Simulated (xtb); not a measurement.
The xtb input for protonated dimethyl ether with two more electrons removed (charge +3, run as a singlet), a hypothetical state at a fixed geometry that isn't relaxed for this charge. GFN0-xTB isn't self-consistent and takes its atomic charges from an electronegativity-equilibration model, so so high a charge on a small molecule lies far outside its domain, and its results show what the model returns, not a reliable energy or charge distribution:
```
$ xtb mol.xyz --gfn 0 --chrg 3 --uhf 0 --json

# file mol.xyz
10

C     -0.00223143     1.21625181    -0.23715729
O      0.06253569    -0.00293426     0.54553241
C      0.01855330    -1.21299750    -0.25260614
H      0.03713273     2.06033938     0.44988519
H      0.87422661     1.24376925    -0.88384307
H     -0.90875310     1.26332016    -0.84164350
H      0.07242889    -2.06495723     0.42365030
H     -0.88709609    -1.26787824    -0.85774070
H      0.89528349    -1.21728810    -0.89949420
H     -0.68143921    -0.01335695     1.18350721
```

Question: Estimate the total energy that GFN0-xTB run with xtb returns for this input.

Answer: -5.2211 Eh

Question: What is the computed HOMO-LUMO gap (GFN0-xTB)?

Answer: 1.87 eV

Question: Estimate the partial charges in atom order that GFN0-xTB returns for this input.

Answer: C1 -0.41, O2 -0.02, C3 -0.41, H4 0.60, H5 0.55, H6 0.52, H7 0.60, H8 0.52, H9 0.55, H10 0.53
